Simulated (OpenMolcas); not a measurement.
# F2 (SMILES FF): a chain of runs

We compute a series of 9 runs (HF/cc-pVTZ, CASSCF(14,8)/cc-pVTZ, CASPT2(14,8)/cc-pVTZ, CASPT2[IPEA 0](14,8)/cc-pVTZ, SC-NEVPT2(14,8)/cc-pVTZ, PC-NEVPT2(14,8)/cc-pVTZ, MC-PDFT[tPBE](14,8)/cc-pVTZ, MC-PDFT[ftPBE](14,8)/cc-pVTZ, and more) of F2. 

Program for the calculation: OpenMolcas 26.06.

**1. The molecule**

The species is F2 (2 atoms), meant as a singlet with charge 0. As SMILES, `FF`. The shape is that of a PBE0-D4/def2-TZVP optimisation.

Bond lengths: F1–F2 1.376 Å.

**2. A single-point energy at HF/cc-pVTZ (run 1)**

Input file step1.inp:

```
* F2 Hartree-Fock
&gateway
baslib
$CurrDir
coord
2
angstrom
F       -0.583900       0.212400      -0.295000
F        0.583900      -0.212400       0.295000
basis
cc-pVTZ
group
NoSym
&seward
&scf
prorbitals
1 2
```

The basis set cc-pVTZ is read from a file made from the Basis Set Exchange's data (not shown).

Launch:

```
$ export MOLCAS_MEM=1860
$ pymolcas step1.inp > step1.log
```

Log:

```text
--- Start Module: gateway ---
[...]
--- Stop Module: gateway /rc=_RC_ALL_IS_WELL_ ---
--- Start Module: seward ---
[...]
      Basis functions           60
--- Stop Module: seward /rc=_RC_ALL_IS_WELL_ ---
[...]
--- Start Module: scf ---
[...]
       Convergence after   9 Iterations
[...]
::    Total SCF energy                               -198.7560133013
[...]
      Total spin, S                                     0.0000000000
[...]
      Total electronic charge=   18.000000
      Total            charge=   -0.000000
[...]
      Dipole Moment (debye):
      Origin of the operator (angstrom)=   -0.0000    0.0000   -0.0000
                   X= -1.5226E-14               Y=  7.8074E-15               Z= -2.2413E-14           Total=  2.8199E-14
      Quadrupole Moment (debye*angstrom):
[...]
--- Stop Module: scf /rc=_RC_ALL_IS_WELL_ ---
[...]
```

Wall time 2.5 s (1 thread of Arm Neoverse V1, shared host); peak memory 0.39 GiB.

**3. The energy at CASSCF(14,8)/cc-pVTZ (run 2)**

Input file step2.inp:

```
>>> EXPORT MOLCAS_PRINT=2
&GATEWAY
BasLib
$CurrDir
Coord
2
angstrom
F       -0.583900       0.212400      -0.295000
F        0.583900      -0.212400       0.295000
Basis
cc-pVTZ
Group
NoSym
&SEWARD
&RASSCF
FileOrb
$CurrDir/step1.ScfOrb
Spin
1
Nactel
14 0 0
Inactive
2
Ras2
8
OrbListing
Few
OrbAppear
Compact
```

The basis set cc-pVTZ is read from a file made from the Basis Set Exchange's data (not shown).

Launch:

```
$ export MOLCAS_MEM=1860
$ pymolcas step2.inp > step2.log
```

Log:

```text
--- Start Module: gateway ---
[...]
--- Stop Module: gateway /rc=_RC_ALL_IS_WELL_ ---
--- Start Module: seward ---
[...]
      Basis functions           60
--- Stop Module: seward /rc=_RC_ALL_IS_WELL_ ---
--- Start Module: rasscf ---
[...]
      Number of active orbitals                  8
[...]
      Spin quantum number                      0.0
[...]
      Active orbitals                            8
[...]
      Number of CSFs                            36
[...]
      Number of root(s) required                 1
[...]
      Convergence after  8 iterations
[...]
      printout of CI-coefficients larger than  0.05 for root  1
      energy=    -198.828946
      conf/sym  11111111     Coeff  Weight
             1  22222220  -0.97107 0.94298
            10  22220222   0.23337 0.05446
      Natural orbitals and occupation numbers for root  1
      sym 1:   1.999531   1.998680   1.999845   1.999845   1.891079   1.998491   1.998491   0.114038
      ************************************************************************************************************************
      *                                                    Final results                                                     *
[...]
::    RASSCF root number  1 Total energy:   -198.82894598
[...]
      Total electronic charge=   18.000000
      Total            charge=   -0.000000
[...]
      Dipole Moment (debye):
      Origin of the operator (angstrom)=   -0.0000    0.0000   -0.0000
                   X=  2.7434E-14               Y= -4.3372E-16               Z=  2.4103E-14           Total=  3.6521E-14
      Quadrupole Moment (debye*angstrom):
[...]
--- Stop Module: rasscf /rc=_RC_ALL_IS_WELL_ ---
[...]
```

Wall time 2.9 s (1 thread of Arm Neoverse V1, shared host); peak memory 0.39 GiB.

Runs 3 to 7 aren't shown in full; the table further down has their settings and results.

**4. A single-point energy at MC-PDFT[ftPBE](14,8)/cc-pVTZ (run 8)**

Input file step8.input:

```
* F2 MC-PDFT

&gateway
  baslib=$CurrDir
  coord
  2
  angstrom
  F       -0.583900       0.212400      -0.295000
  F        0.583900      -0.212400       0.295000
  basis=cc-pVTZ
  group=NoSym

&seward

&rasscf
  fileorb=$CurrDir/step2.RasOrb
  spin=1
  nactel=14 0 0
  inactive=2
  ras2=8
  orblisting=Few
  orbappear=Compact

&mcpdft
  ksdft=FT:PBE
```

The basis set cc-pVTZ is read from a file made from the Basis Set Exchange's data (not shown).

Launch:

```
$ export MOLCAS_MEM=1860
$ pymolcas step8.input > step8.log
```

Log:

```text
--- Start Module: gateway ---
[...]
--- Stop Module: gateway /rc=_RC_ALL_IS_WELL_ ---
[...]
      Basis functions           60
[...]
--- Start Module: rasscf ---
[...]
      Number of active orbitals                  8
[...]
      Spin quantum number                      0.0
[...]
      Active orbitals                            8
[...]
      Number of CSFs                            36
[...]
      Number of root(s) required                 1
[...]
      Convergence after  4 iterations
[...]
      printout of CI-coefficients larger than  0.05 for root  1
      energy=    -198.828946
      conf/sym  11111111     Coeff  Weight
             1  22222220  -0.97107 0.94298
            10  22220222   0.23337 0.05446
      Natural orbitals and occupation numbers for root  1
      sym 1:   1.999531   1.998680   1.999845   1.999845   1.891078   1.998491   1.998491   0.114039
      ************************************************************************************************************************
      *                                                    Final results                                                     *
[...]
::    RASSCF root number  1 Total energy:   -198.82894598
[...]
      Total electronic charge=   18.000000
      Total            charge=   -0.000000
[...]
      Dipole Moment (debye):
      Origin of the operator (angstrom)=   -0.0000    0.0000   -0.0000
                   X=  4.1800E-14               Y= -2.4983E-14               Z=  7.6242E-15           Total=  4.9291E-14
      Quadrupole Moment (debye*angstrom):
[...]
--- Stop Module: rasscf /rc=_RC_ALL_IS_WELL_ ---
[...]
--- Start Module: mcpdft ---
[...]
 ###    WARNING: Deprecation warning: KSDF should be replaced                ###
 ###    with FUNC keyword                                                    ###
 ###############################################################################
[...]
::    MCPDFT root number  1 Total energy:   -199.43409441
--- Stop Module: mcpdft /rc=_RC_ALL_IS_WELL_ ---
[...]
```

It took 3 s on 1 thread of Arm Neoverse V1, shared host; peak memory 0.39 GiB.

**5. A single-point energy at MRCI(14,8)/cc-pVTZ (run 9)**

Input file step9.input:

```
* F2 MRCI
&gateway
baslib = $CurrDir
coord
2
angstrom
F       -0.583900       0.212400      -0.295000
F        0.583900      -0.212400       0.295000
basis = cc-pVTZ
group = NoSym
&seward
&rasscf
fileorb = $CurrDir/step2.RasOrb
spin = 1
nactel = 14 0 0
inactive = 2
ras2 = 8
orblisting = Few
orbappear = Compact
&motra
lumorb
frozen = 2
&guga
electrons = 14
spin = 1
inactive = 0
active = 8
ciall = 1
&mrci
sdci
```

The basis set cc-pVTZ is read from a file made from the Basis Set Exchange's data (not shown).

Launch:

```
$ export MOLCAS_MEM=1860
$ pymolcas step9.input > step9.log
```

Log:

```text
--- Start Module: gateway ---
[...]
--- Stop Module: gateway /rc=_RC_ALL_IS_WELL_ ---
[...]
      Basis functions           60
[...]
      Number of active orbitals                  8
[...]
      Spin quantum number                      0.0
[...]
      Active orbitals                            8
[...]
      Number of CSFs                            36
[...]
      Number of root(s) required                 1
[...]
      Convergence after  4 iterations
[...]
      printout of CI-coefficients larger than  0.05 for root  1
      energy=    -198.828946
      conf/sym  11111111     Coeff  Weight
             1  22222220  -0.97107 0.94298
            10  22220222   0.23337 0.05446
      Natural orbitals and occupation numbers for root  1
      sym 1:   1.999531   1.998680   1.999845   1.999845   1.891078   1.998491   1.998491   0.114039
      ************************************************************************************************************************
      *                                                    Final results                                                     *
[...]
::    RASSCF root number  1 Total energy:   -198.82894598
[...]
      Dipole Moment (debye):
      Origin of the operator (angstrom)=   -0.0000    0.0000   -0.0000
                   X=  4.1800E-14               Y= -2.4983E-14               Z=  7.6242E-15           Total=  4.9291E-14
      Quadrupole Moment (debye*angstrom):
[...]
      *** WARNING: Default frozen orbitals is overwritten by user input.
      *** Default values:   2
[...]
--- Start Module: guga ---
[...]
--- Stop Module: guga /rc=_RC_ALL_IS_WELL_ ---
--- Start Module: mrci ---
[...]
       (But an ACPF correction will be computed)
       USE THE DEFAULT ACPF G-VALUE GFAC=  0.14285714285714285
[...]
                      CI ENERGY:  -199.26446414
[...]
                ACPF CORRECTION:    -0.02596316
[...]
      Total electronic charge=   18.000000
      Total            charge=    0.000000
[...]
     ACPF CORRECTION:     -0.02596316
[...]
  CI State   1     Total energy:   -199.26446414     QDav:     -0.03059433     QACPF:     -0.02596316
[...]
--- Stop Module: mrci /rc=_RC_ALL_IS_WELL_ ---
[...]
```

Wall time 34 s (1 thread of Arm Neoverse V1, shared host); peak memory 0.39 GiB.

**6. The series**

| run | level | active rule | inactive | energy (Eh) | dipole moment (D) of the reference | wall time |
| --- | --- | --- | --- | --- | --- | --- |
| 1 | HF/cc-pVTZ | – | – | -198.756013 | 0.00 | 2.5 s |
| 2 | CASSCF(14,8)/cc-pVTZ | full valence | 2 | -198.828946 | 0.00 | 2.9 s |
| 3 | CASPT2(14,8)/cc-pVTZ | full valence | 2 | -199.273881 | 0.00 | 3.3 s |
| 4 | CASPT2[IPEA 0](14,8)/cc-pVTZ | full valence | 2 | -199.276528 | 0.00 | 3.3 s |
| 5 | SC-NEVPT2(14,8)/cc-pVTZ | full valence | 2 | -199.235770 | 0.00 | 3.9 s |
| 6 | PC-NEVPT2(14,8)/cc-pVTZ | full valence | 2 | -199.239556 | 0.00 | 3.6 s |
| 7 | MC-PDFT[tPBE](14,8)/cc-pVTZ | full valence | 2 | -199.375320 | 0.00 | 3 s |
| 8 | MC-PDFT[ftPBE](14,8)/cc-pVTZ | full valence | 2 | -199.434094 | 0.00 | 3 s |
| 9 | MRCI(14,8)/cc-pVTZ | full valence | 2 | -199.264464 | 0.00 | 34 s |

**7. Results**

| quantity | value |
| --- | --- |
| run 9, MRCI(14,8)/cc-pVTZ: total energy | -199.26446 Eh |
| run 9, MRCI(14,8)/cc-pVTZ: dipole moment (CASSCF density) | 0.00 D |

What this shows: Below the HF energy at the same shape and in the same basis (cc-pVTZ): CASSCF(14,8) -72.9 mEh; CASPT2(14,8) -517.9 mEh; CASPT2[IPEA 0](14,8) -520.5 mEh; SC-NEVPT2(14,8) -479.8 mEh; PC-NEVPT2(14,8) -483.5 mEh; MRCI(14,8) -508.5 mEh. Active-space methods hold only the correlation inside their space unless a perturbation or CI step follows. All runs together took 60 s, the longest 34 s.
